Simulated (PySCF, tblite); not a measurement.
# CH₅B: bond homolysis, part 3 of 4

tblite 0.8.0 and PySCF 2.14.0. Atoms count from 0. The steps go on from the part before.

## Step 28: Single point (CH5B): wavefunction

Geometry: PBE0-D3(BJ)/def2-SVP.

What the job is given:

```
{"job": {"kind": "sp", "xc": "CCSD(T)", "basis": "ma-def2-TZVP", "grid": 2}, "charge": 0, "multiplicity": 1}
B      0.875043     0.098955     0.002563
C     -0.663932    -0.098172    -0.071332
H      1.609360    -0.827560     0.268374
H      1.370975     1.196400    -0.131421
H     -0.979189     0.062177     0.983307
H     -0.994239    -1.114235    -0.331443
H     -1.206354     0.651198    -0.665553
```

Method: wavefunction single point, frozen core, gas phase.

Log:

```text
final grid: 49280 points
cycle   1  E = -65.4408046789  dE = -6.117e-02  |g| = 2.381e-01  |ddm| = 1.481e+00
cycle   2  E = -65.4639082829  dE = -2.310e-02  |g| = 6.061e-02  |ddm| = 2.549e-01
cycle   3  E = -65.4657860585  dE = -1.878e-03  |g| = 1.052e-02  |ddm| = 8.828e-02
cycle   4  E = -65.4658474942  dE = -6.144e-05  |g| = 2.359e-03  |ddm| = 1.461e-02
cycle   5  E = -65.4658514426  dE = -3.948e-06  |g| = 6.003e-04  |ddm| = 4.212e-03
cycle   6  E = -65.4658517450  dE = -3.023e-07  |g| = 1.199e-04  |ddm| = 1.480e-03
cycle   7  E = -65.4658517571  dE = -1.209e-08  |g| = 1.873e-05  |ddm| = 3.148e-04
cycle   8  E = -65.4658517573  dE = -2.218e-10  |g| = 4.934e-06  |ddm| = 3.445e-05
converged SCF energy = -65.4658517573
E(HF, exact integrals) = -65.4658544441
E(MP2) = -65.7410957761
E(CCSD) = -65.7753985000
E(CCSD(T)) = -65.7849516859
T1 diagnostic = 0.0095
```

It took 9.2 s on 1 thread of Intel Xeon 6975P-C, shared host; peak memory 0.78 GiB.

## Step 29: Single point (CH₄B radical, B[CH2]): wavefunction

Geometry: PBE0-D3(BJ)/def2-SVP.

What the job is given:

```
{"job": {"kind": "sp", "xc": "CCSD(T)", "basis": "ma-def2-TZVP", "grid": 2}, "charge": 0, "multiplicity": 2}
B      0.905317     0.100597    -0.025532
C     -0.582160    -0.133261    -0.301122
H      1.599823    -0.801814     0.383706
H      1.397653     1.189627    -0.214786
H     -1.044414    -1.127537    -0.284171
H     -1.281959     0.678296    -0.533951
```

Method: wavefunction single point, frozen core, gas phase.

Log:

```text
final grid: 43904 points
cycle   1  E = -64.8098869543  dE = -1.270e-01  |g| = 1.964e-01  |ddm| = 1.024e+00
cycle   2  E = -64.8427888073  dE = -3.290e-02  |g| = 7.297e-02  |ddm| = 1.954e-01
cycle   3  E = -64.8466525037  dE = -3.864e-03  |g| = 2.441e-02  |ddm| = 6.806e-02
cycle   4  E = -64.8475545250  dE = -9.020e-04  |g| = 1.003e-02  |ddm| = 3.402e-02
cycle   5  E = -64.8478188389  dE = -2.643e-04  |g| = 4.949e-03  |ddm| = 1.914e-02
cycle   6  E = -64.8478970769  dE = -7.824e-05  |g| = 1.255e-03  |ddm| = 1.466e-02
cycle   7  E = -64.8479005065  dE = -3.430e-06  |g| = 4.490e-04  |ddm| = 3.361e-03
cycle   8  E = -64.8479008798  dE = -3.734e-07  |g| = 1.901e-04  |ddm| = 8.607e-04
cycle   9  E = -64.8479009640  dE = -8.424e-08  |g| = 5.915e-05  |ddm| = 4.595e-04
cycle  10  E = -64.8479009723  dE = -8.283e-09  |g| = 1.326e-05  |ddm| = 1.655e-04
converged SCF energy = -64.8479009723
E(HF, exact integrals) = -64.8479066488
E(MP2) = -65.0860517795
E(CCSD) = -65.1210578130
E(CCSD(T)) = -65.1292087412
T1 diagnostic = 0.0174
```

It took 38 s on 1 thread of Intel Xeon 6975P-C, shared host; peak memory 3.4 GiB.

## Step 30: Single point (H radical): wavefunction

Geometry: atom.

What the job is given:

```
{"job": {"kind": "sp", "xc": "CCSD(T)", "basis": "ma-def2-TZVP", "grid": 2}, "charge": 0, "multiplicity": 2}
H      0.000000     0.000000     0.000000
```

Method: wavefunction single point, frozen core, gas phase.

Log:

```text
final grid: 5376 points
cycle   1  E = -0.4906045571  dE = -1.680e-01  |g| = 7.206e-02  |ddm| = 4.060e-01
cycle   2  E = -0.4984224659  dE = -7.818e-03  |g| = 2.799e-02  |ddm| = 1.456e-01
cycle   3  E = -0.4998097920  dE = -1.387e-03  |g| = 1.957e-04  |ddm| = 9.027e-02
cycle   4  E = -0.4998098319  dE = -3.987e-08  |g| = 2.580e-05  |ddm| = 4.034e-04
cycle   5  E = -0.4998098322  dE = -3.155e-10  |g| = 2.727e-08  |ddm| = 4.123e-05
converged SCF energy = -0.4998098322
E(HF, exact integrals) = -0.4998098322
```

It took 0.03 s on 1 thread of Intel Xeon 6975P-C, shared host.

## Step 31: Single point (BH2 radical): wavefunction

Geometry: PBE0-D3(BJ)/def2-SVP.

What the job is given:

```
{"job": {"kind": "sp", "xc": "CCSD(T)", "basis": "ma-def2-TZVP", "grid": 2}, "charge": 0, "multiplicity": 2}
B      0.951692     0.110828     0.002074
H      1.578023    -0.887178     0.255093
H      1.349006     1.239377    -0.142272
```

With the program's defaults for keys left out, this is: wavefunction single point, frozen core, gas phase.

Log:

```text
final grid: 21952 points
cycle   1  E = -25.7221366004  dE = -2.190e-01  |g| = 1.555e-01  |ddm| = 7.632e-01
cycle   2  E = -25.7542750847  dE = -3.214e-02  |g| = 5.439e-02  |ddm| = 2.580e-01
cycle   3  E = -25.7589015799  dE = -4.626e-03  |g| = 2.148e-02  |ddm| = 9.310e-02
cycle   4  E = -25.7599607534  dE = -1.059e-03  |g| = 7.526e-03  |ddm| = 5.406e-02
cycle   5  E = -25.7600964000  dE = -1.356e-04  |g| = 2.544e-03  |ddm| = 1.947e-02
cycle   6  E = -25.7601113497  dE = -1.495e-05  |g| = 7.431e-04  |ddm| = 7.455e-03
cycle   7  E = -25.7601125329  dE = -1.183e-06  |g| = 1.821e-04  |ddm| = 1.982e-03
cycle   8  E = -25.7601126105  dE = -7.764e-08  |g| = 5.512e-05  |ddm| = 6.113e-04
cycle   9  E = -25.7601126183  dE = -7.828e-09  |g| = 1.186e-05  |ddm| = 2.033e-04
converged SCF energy = -25.7601126183
E(HF, exact integrals) = -25.7601105166
E(MP2) = -25.8377184208
E(CCSD) = -25.8571965449
E(CCSD(T)) = -25.8590340465
T1 diagnostic = 0.0146
```

Run time: 1.1 s. Hardware: 1 thread of Intel Xeon 6975P-C, shared host.

## Step 32: Single point (CH₃ radical): wavefunction

Geometry: PBE0-D3(BJ)/def2-SVP.

What the job is given:

```
{"job": {"kind": "sp", "xc": "CCSD(T)", "basis": "ma-def2-TZVP", "grid": 2}, "charge": 0, "multiplicity": 2}
C     -0.955979    -0.122527    -0.032583
H     -0.880396     0.097932     1.032624
H     -0.877191    -1.152066    -0.383100
H     -1.109473     0.686498    -0.747340
```

Method: wavefunction single point, frozen core, gas phase.

Log:

```text
final grid: 27328 points
cycle   1  E = -39.5583734183  dE = -2.549e-01  |g| = 1.449e-01  |ddm| = 7.795e-01
cycle   2  E = -39.5744595121  dE = -1.609e-02  |g| = 5.387e-02  |ddm| = 1.185e-01
cycle   3  E = -39.5764576672  dE = -1.998e-03  |g| = 1.952e-02  |ddm| = 4.220e-02
cycle   4  E = -39.5769622318  dE = -5.046e-04  |g| = 8.681e-03  |ddm| = 2.324e-02
cycle   5  E = -39.5771244810  dE = -1.622e-04  |g| = 2.939e-03  |ddm| = 1.838e-02
cycle   6  E = -39.5771440120  dE = -1.953e-05  |g| = 6.798e-04  |ddm| = 7.466e-03
cycle   7  E = -39.5771449571  dE = -9.451e-07  |g| = 1.740e-04  |ddm| = 1.534e-03
cycle   8  E = -39.5771450166  dE = -5.951e-08  |g| = 2.626e-05  |ddm| = 4.520e-04
cycle   9  E = -39.5771450176  dE = -9.934e-10  |g| = 5.554e-06  |ddm| = 5.063e-05
converged SCF energy = -39.5771450176
E(HF, exact integrals) = -39.5771407655
E(MP2) = -39.7274434076
E(CCSD) = -39.7493457605
E(CCSD(T)) = -39.7537266006
T1 diagnostic = 0.0129
```

Wall time 1.8 s (1 thread of Intel Xeon 6975P-C, shared host); peak memory 0.61 GiB.

## Step 33: Single point (CH4B radical, [BH]C): wavefunction

Geometry: PBE0-D3(BJ)/def2-SVP.

What the job is given:

```
{"job": {"kind": "sp", "xc": "CCSD(T)", "basis": "ma-def2-TZVP", "grid": 2}, "charge": 0, "multiplicity": 2}
B      0.805047     0.065923     0.265993
C     -0.654221    -0.081186    -0.207563
H      1.419252     1.085129     0.485583
H     -1.249749     0.122355     0.707728
H     -0.946385    -1.078521    -0.567584
H     -0.958284     0.687745    -0.939695
```

With the program's defaults for keys left out, this is: wavefunction single point, frozen core, gas phase.

Log:

```text
final grid: 43904 points
cycle   1  E = -64.7822995129  dE =  1.223e-02  |g| = 1.825e-01  |ddm| = 1.151e+00
cycle   2  E = -64.8199246802  dE = -3.763e-02  |g| = 6.394e-02  |ddm| = 3.433e-01
cycle   3  E = -64.8262941276  dE = -6.369e-03  |g| = 2.211e-02  |ddm| = 1.440e-01
cycle   4  E = -64.8272144237  dE = -9.203e-04  |g| = 1.005e-02  |ddm| = 5.233e-02
cycle   5  E = -64.8274328193  dE = -2.184e-04  |g| = 4.385e-03  |ddm| = 2.724e-02
cycle   6  E = -64.8274751306  dE = -4.231e-05  |g| = 1.580e-03  |ddm| = 1.411e-02
cycle   7  E = -64.8274798767  dE = -4.746e-06  |g| = 5.686e-04  |ddm| = 4.538e-03
cycle   8  E = -64.8274806457  dE = -7.689e-07  |g| = 2.439e-04  |ddm| = 1.421e-03
cycle   9  E = -64.8274808834  dE = -2.378e-07  |g| = 1.289e-04  |ddm| = 7.916e-04
cycle  10  E = -64.8274809915  dE = -1.081e-07  |g| = 8.248e-05  |ddm| = 5.248e-04
cycle  11  E = -64.8274810512  dE = -5.964e-08  |g| = 5.302e-05  |ddm| = 4.147e-04
cycle  12  E = -64.8274810851  dE = -3.392e-08  |g| = 1.960e-05  |ddm| = 4.565e-04
cycle  13  E = -64.8274810887  dE = -3.610e-09  |g| = 6.610e-06  |ddm| = 1.698e-04
converged SCF energy = -64.8274810887
E(HF, exact integrals) = -64.8274856990
E(MP2) = -65.0743087213
E(CCSD) = -65.1050345816
E(CCSD(T)) = -65.1141427729
T1 diagnostic = 0.0169
```

It took 34 s on 1 thread of Intel Xeon 6975P-C, shared host; peak memory 3.4 GiB.

## Step 34: Bond homolysis: CCSD(T)/ma-def2-TZVP

This step combines the energies above: geometries from PBE0-D3(BJ)/def2-SVP, zero-point and thermal terms from PBE0-D3(BJ)/def2-SVP.

What the job is given:

```
{"job": {"kind": "bd", "cap": 8, "geom": {"xc": "PBE0", "basis": "def2-SVP", "d3": "d3bj", "grid": 1}, "hess": 1, "level": {"xc": "CCSD(T)", "basis": "ma-def2-TZVP"}}, "charge": 0, "multiplicity": 1}
B      0.875043     0.098955     0.002563
C     -0.663932    -0.098172    -0.071332
H      1.609360    -0.827560     0.268374
H      1.370975     1.196400    -0.131421
H     -0.979189     0.062177     0.983307
H     -0.994239    -1.114235    -0.331443
H     -1.206354     0.651198    -0.665553
```

Output (the driver's rows laid out field by field):

```text
homolysis bond by bond, CCSD(T)/ma-def2-TZVP // PBE0-D3(BJ)/def2-SVP

row 1
  atoms                   1 4
  elements                C H
  length                  1.1124
  fragments               formula CH4B, charge 0, multiplicity 2, smiles B[CH2], kept yes, pieces 1, point_group C2, largest_spin C 0.935; formula H, charge 0, multiplicity 2, smiles [H], kept yes, pieces 1
  electronic              409.4
  zero_kelvin             376.73
  enthalpy                382.78
  free_energy             349.28

row 2
  atoms                   0 1
  elements                B C
  length                  1.5533
  fragments               formula BH2, charge 0, multiplicity 2, smiles [BH2], kept yes, pieces 1, point_group C2v, largest_spin B 1.028; formula CH3, charge 0, multiplicity 2, smiles [CH3], kept yes, pieces 1, point_group D3h, largest_spin C 1.16
  electronic              452.09
  zero_kelvin             421.86
  enthalpy                429.82
  free_energy             387.3

row 3
  atoms                   0 2
  elements                B H
  length                  1.2117
  fragments               formula CH4B, charge 0, multiplicity 2, smiles [BH]C, kept yes, pieces 1, point_group C1, largest_spin B 0.988; formula H, charge 0, multiplicity 2, smiles [H], kept yes, pieces 1
  electronic              448.96
  zero_kelvin             419.61
  enthalpy                425.45
  free_energy             391.07
```

Wall time 84 s (1 thread of Intel Xeon 6975P-C, shared host); peak memory 3.4 GiB.

Dissociation energies (kJ/mol, gas phase, 298 K for the thermal columns):

```csv
bond,fragments,electronic,enthalpy,free energy
C1–H4,B[CH2] + [H],409.4,382.8,349.3
B0–C1,[BH2] + [CH3],452.1,429.8,387.3
B0–H2,[BH]C + [H],449.0,425.4,391.1
```

## Step 35: Single point (CH5B): wavefunction

Geometry: PBE0-D3(BJ)/def2-SVP.

What the job is given:

```
{"job": {"kind": "sp", "xc": "MP2", "basis": "ma-def2-TZVP", "grid": 2}, "charge": 0, "multiplicity": 1}
B      0.875043     0.098955     0.002563
C     -0.663932    -0.098172    -0.071332
H      1.609360    -0.827560     0.268374
H      1.370975     1.196400    -0.131421
H     -0.979189     0.062177     0.983307
H     -0.994239    -1.114235    -0.331443
H     -1.206354     0.651198    -0.665553
```

Level: wavefunction single point, frozen core, gas phase.

Log:

```text
final grid: 49280 points
cycle   1  E = -65.4408046789  dE = -6.117e-02  |g| = 2.381e-01  |ddm| = 1.481e+00
cycle   2  E = -65.4639082829  dE = -2.310e-02  |g| = 6.061e-02  |ddm| = 2.549e-01
cycle   3  E = -65.4657860585  dE = -1.878e-03  |g| = 1.052e-02  |ddm| = 8.828e-02
cycle   4  E = -65.4658474942  dE = -6.144e-05  |g| = 2.359e-03  |ddm| = 1.461e-02
cycle   5  E = -65.4658514426  dE = -3.948e-06  |g| = 6.003e-04  |ddm| = 4.212e-03
cycle   6  E = -65.4658517450  dE = -3.023e-07  |g| = 1.199e-04  |ddm| = 1.480e-03
cycle   7  E = -65.4658517571  dE = -1.209e-08  |g| = 1.873e-05  |ddm| = 3.148e-04
cycle   8  E = -65.4658517573  dE = -2.218e-10  |g| = 4.934e-06  |ddm| = 3.445e-05
converged SCF energy = -65.4658517573
E(HF, exact integrals) = -65.4658544441
E(MP2) = -65.7410958080
```

Wall time 0.91 s (1 thread of Intel Xeon 6975P-C, shared host).

## Step 36: Single point (CH4B radical, B[CH2]): wavefunction

Geometry: PBE0-D3(BJ)/def2-SVP.

What the job is given:

```
{"job": {"kind": "sp", "xc": "MP2", "basis": "ma-def2-TZVP", "grid": 2}, "charge": 0, "multiplicity": 2}
B      0.905317     0.100597    -0.025532
C     -0.582160    -0.133261    -0.301122
H      1.599823    -0.801814     0.383706
H      1.397653     1.189627    -0.214786
H     -1.044414    -1.127537    -0.284171
H     -1.281959     0.678296    -0.533951
```

Level: wavefunction single point, frozen core, gas phase.

Log:

```text
final grid: 43904 points
cycle   1  E = -64.8098869543  dE = -1.270e-01  |g| = 1.964e-01  |ddm| = 1.024e+00
cycle   2  E = -64.8427888073  dE = -3.290e-02  |g| = 7.297e-02  |ddm| = 1.954e-01
cycle   3  E = -64.8466525037  dE = -3.864e-03  |g| = 2.441e-02  |ddm| = 6.806e-02
cycle   4  E = -64.8475545250  dE = -9.020e-04  |g| = 1.003e-02  |ddm| = 3.402e-02
cycle   5  E = -64.8478188389  dE = -2.643e-04  |g| = 4.949e-03  |ddm| = 1.914e-02
cycle   6  E = -64.8478970769  dE = -7.824e-05  |g| = 1.255e-03  |ddm| = 1.466e-02
cycle   7  E = -64.8479005065  dE = -3.430e-06  |g| = 4.490e-04  |ddm| = 3.361e-03
cycle   8  E = -64.8479008798  dE = -3.734e-07  |g| = 1.901e-04  |ddm| = 8.607e-04
cycle   9  E = -64.8479009640  dE = -8.424e-08  |g| = 5.915e-05  |ddm| = 4.595e-04
cycle  10  E = -64.8479009723  dE = -8.283e-09  |g| = 1.326e-05  |ddm| = 1.655e-04
converged SCF energy = -64.8479009723
E(HF, exact integrals) = -64.8479066488
E(MP2) = -65.0860517926
```

Wall time 1.2 s (1 thread of Intel Xeon 6975P-C, shared host).

## Step 37: Single point (H radical): wavefunction

Geometry: atom.

What the job is given:

```
{"job": {"kind": "sp", "xc": "MP2", "basis": "ma-def2-TZVP", "grid": 2}, "charge": 0, "multiplicity": 2}
H      0.000000     0.000000     0.000000
```

With the program's defaults for keys left out, this is: wavefunction single point, frozen core, gas phase.

Log:

```text
final grid: 5376 points
cycle   1  E = -0.4906045571  dE = -1.680e-01  |g| = 7.206e-02  |ddm| = 4.060e-01
cycle   2  E = -0.4984224659  dE = -7.818e-03  |g| = 2.799e-02  |ddm| = 1.456e-01
cycle   3  E = -0.4998097920  dE = -1.387e-03  |g| = 1.957e-04  |ddm| = 9.027e-02
cycle   4  E = -0.4998098319  dE = -3.987e-08  |g| = 2.580e-05  |ddm| = 4.034e-04
cycle   5  E = -0.4998098322  dE = -3.155e-10  |g| = 2.727e-08  |ddm| = 4.123e-05
converged SCF energy = -0.4998098322
E(HF, exact integrals) = -0.4998098322
```

Run time: 0.02 s. Hardware: 1 thread of Intel Xeon 6975P-C, shared host.

## Step 38: Single point (BH2 radical): wavefunction

Geometry: PBE0-D3(BJ)/def2-SVP.

What the job is given:

```
{"job": {"kind": "sp", "xc": "MP2", "basis": "ma-def2-TZVP", "grid": 2}, "charge": 0, "multiplicity": 2}
B      0.951692     0.110828     0.002074
H      1.578023    -0.887178     0.255093
H      1.349006     1.239377    -0.142272
```

Method: wavefunction single point, frozen core, gas phase.

Log:

```text
final grid: 21952 points
cycle   1  E = -25.7221366004  dE = -2.190e-01  |g| = 1.555e-01  |ddm| = 7.632e-01
cycle   2  E = -25.7542750847  dE = -3.214e-02  |g| = 5.439e-02  |ddm| = 2.580e-01
cycle   3  E = -25.7589015799  dE = -4.626e-03  |g| = 2.148e-02  |ddm| = 9.310e-02
cycle   4  E = -25.7599607534  dE = -1.059e-03  |g| = 7.526e-03  |ddm| = 5.406e-02
cycle   5  E = -25.7600964000  dE = -1.356e-04  |g| = 2.544e-03  |ddm| = 1.947e-02
cycle   6  E = -25.7601113497  dE = -1.495e-05  |g| = 7.431e-04  |ddm| = 7.455e-03
cycle   7  E = -25.7601125329  dE = -1.183e-06  |g| = 1.821e-04  |ddm| = 1.982e-03
cycle   8  E = -25.7601126105  dE = -7.764e-08  |g| = 5.512e-05  |ddm| = 6.113e-04
cycle   9  E = -25.7601126183  dE = -7.828e-09  |g| = 1.186e-05  |ddm| = 2.033e-04
converged SCF energy = -25.7601126183
E(HF, exact integrals) = -25.7601105166
E(MP2) = -25.8377184173
```

It took 0.12 s on 1 thread of Intel Xeon 6975P-C, shared host.

## Step 39: Single point (CH₃ radical): wavefunction

Geometry: PBE0-D3(BJ)/def2-SVP.

What the job is given:

```
{"job": {"kind": "sp", "xc": "MP2", "basis": "ma-def2-TZVP", "grid": 2}, "charge": 0, "multiplicity": 2}
C     -0.955979    -0.122527    -0.032583
H     -0.880396     0.097932     1.032624
H     -0.877191    -1.152066    -0.383100
H     -1.109473     0.686498    -0.747340
```

Method: wavefunction single point, frozen core, gas phase.

Log:

```text
final grid: 27328 points
cycle   1  E = -39.5583734183  dE = -2.549e-01  |g| = 1.449e-01  |ddm| = 7.795e-01
cycle   2  E = -39.5744595121  dE = -1.609e-02  |g| = 5.387e-02  |ddm| = 1.185e-01
cycle   3  E = -39.5764576672  dE = -1.998e-03  |g| = 1.952e-02  |ddm| = 4.220e-02
cycle   4  E = -39.5769622318  dE = -5.046e-04  |g| = 8.681e-03  |ddm| = 2.324e-02
cycle   5  E = -39.5771244810  dE = -1.622e-04  |g| = 2.939e-03  |ddm| = 1.838e-02
cycle   6  E = -39.5771440120  dE = -1.953e-05  |g| = 6.798e-04  |ddm| = 7.466e-03
cycle   7  E = -39.5771449571  dE = -9.451e-07  |g| = 1.740e-04  |ddm| = 1.534e-03
cycle   8  E = -39.5771450166  dE = -5.951e-08  |g| = 2.626e-05  |ddm| = 4.520e-04
cycle   9  E = -39.5771450176  dE = -9.934e-10  |g| = 5.554e-06  |ddm| = 5.063e-05
converged SCF energy = -39.5771450176
E(HF, exact integrals) = -39.5771407655
E(MP2) = -39.7274433893
```

Run time: 0.18 s. Hardware: 1 thread of Intel Xeon 6975P-C, shared host.

## Step 40: Single point (CH₄B radical, [BH]C): wavefunction

Geometry: PBE0-D3(BJ)/def2-SVP.

What the job is given:

```
{"job": {"kind": "sp", "xc": "MP2", "basis": "ma-def2-TZVP", "grid": 2}, "charge": 0, "multiplicity": 2}
B      0.805047     0.065923     0.265993
C     -0.654221    -0.081186    -0.207563
H      1.419252     1.085129     0.485583
H     -1.249749     0.122355     0.707728
H     -0.946385    -1.078521    -0.567584
H     -0.958284     0.687745    -0.939695
```

Method: wavefunction single point, frozen core, gas phase.

Log:

```text
final grid: 43904 points
cycle   1  E = -64.7822995129  dE =  1.223e-02  |g| = 1.825e-01  |ddm| = 1.151e+00
cycle   2  E = -64.8199246802  dE = -3.763e-02  |g| = 6.394e-02  |ddm| = 3.433e-01
cycle   3  E = -64.8262941276  dE = -6.369e-03  |g| = 2.211e-02  |ddm| = 1.440e-01
cycle   4  E = -64.8272144237  dE = -9.203e-04  |g| = 1.005e-02  |ddm| = 5.233e-02
cycle   5  E = -64.8274328193  dE = -2.184e-04  |g| = 4.385e-03  |ddm| = 2.724e-02
cycle   6  E = -64.8274751306  dE = -4.231e-05  |g| = 1.580e-03  |ddm| = 1.411e-02
cycle   7  E = -64.8274798767  dE = -4.746e-06  |g| = 5.686e-04  |ddm| = 4.538e-03
cycle   8  E = -64.8274806457  dE = -7.689e-07  |g| = 2.439e-04  |ddm| = 1.421e-03
cycle   9  E = -64.8274808834  dE = -2.378e-07  |g| = 1.289e-04  |ddm| = 7.916e-04
cycle  10  E = -64.8274809915  dE = -1.081e-07  |g| = 8.248e-05  |ddm| = 5.248e-04
cycle  11  E = -64.8274810512  dE = -5.964e-08  |g| = 5.302e-05  |ddm| = 4.147e-04
cycle  12  E = -64.8274810851  dE = -3.392e-08  |g| = 1.960e-05  |ddm| = 4.565e-04
cycle  13  E = -64.8274810887  dE = -3.610e-09  |g| = 6.610e-06  |ddm| = 1.698e-04
converged SCF energy = -64.8274810887
E(HF, exact integrals) = -64.8274856990
E(MP2) = -65.0743087542
```

Run time: 1.2 s. Hardware: 1 thread of Intel Xeon 6975P-C, shared host.

## Step 41: Bond homolysis: MP2/ma-def2-TZVP

This step combines the energies above: geometries from PBE0-D3(BJ)/def2-SVP, zero-point and thermal terms from PBE0-D3(BJ)/def2-SVP.

What the job is given:

```
{"job": {"kind": "bd", "cap": 8, "geom": {"xc": "PBE0", "basis": "def2-SVP", "d3": "d3bj", "grid": 1}, "hess": 1, "level": {"xc": "MP2", "basis": "ma-def2-TZVP"}}, "charge": 0, "multiplicity": 1}
B      0.875043     0.098955     0.002563
C     -0.663932    -0.098172    -0.071332
H      1.609360    -0.827560     0.268374
H      1.370975     1.196400    -0.131421
H     -0.979189     0.062177     0.983307
H     -0.994239    -1.114235    -0.331443
H     -1.206354     0.651198    -0.665553
```

Output (the driver's rows laid out field by field):

```text
homolysis bond by bond, MP2/ma-def2-TZVP // PBE0-D3(BJ)/def2-SVP

row 1
  atoms                   1 4
  elements                C H
  length                  1.1124
  fragments               formula CH4B, charge 0, multiplicity 2, smiles B[CH2], kept yes, pieces 1, point_group C2, largest_spin C 0.935; formula H, charge 0, multiplicity 2, smiles [H], kept yes, pieces 1
  electronic              407.57
  zero_kelvin             374.9
  enthalpy                380.94
  free_energy             347.44

row 2
  atoms                   0 1
  elements                B C
  length                  1.5533
  fragments               formula BH2, charge 0, multiplicity 2, smiles [BH2], kept yes, pieces 1, point_group C2v, largest_spin B 1.028; formula CH3, charge 0, multiplicity 2, smiles [CH3], kept yes, pieces 1, point_group D3h, largest_spin C 1.16
  electronic              461.91
  zero_kelvin             431.69
  enthalpy                439.64
  free_energy             397.12

row 3
  atoms                   0 2
  elements                B H
  length                  1.2117
  fragments               formula CH4B, charge 0, multiplicity 2, smiles [BH]C, kept yes, pieces 1, point_group C1, largest_spin B 0.988; formula H, charge 0, multiplicity 2, smiles [H], kept yes, pieces 1
  electronic              438.4
  zero_kelvin             409.05
  enthalpy                414.89
  free_energy             380.51
```

Wall time 3.9 s (1 thread of Intel Xeon 6975P-C, shared host).

Dissociation energies (kJ/mol, gas phase, 298 K for the thermal columns):

| bond | fragments | electronic | enthalpy | free energy |
| --- | --- | --- | --- | --- |
| C1–H4 | B[CH2] + [H] | 407.6 | 380.9 | 347.4 |
| B0–C1 | [BH2] + [CH3] | 461.9 | 439.6 | 397.1 |
| B0–H2 | [BH]C + [H] | 438.4 | 414.9 | 380.5 |

(Part 3 of 4 ends here.)
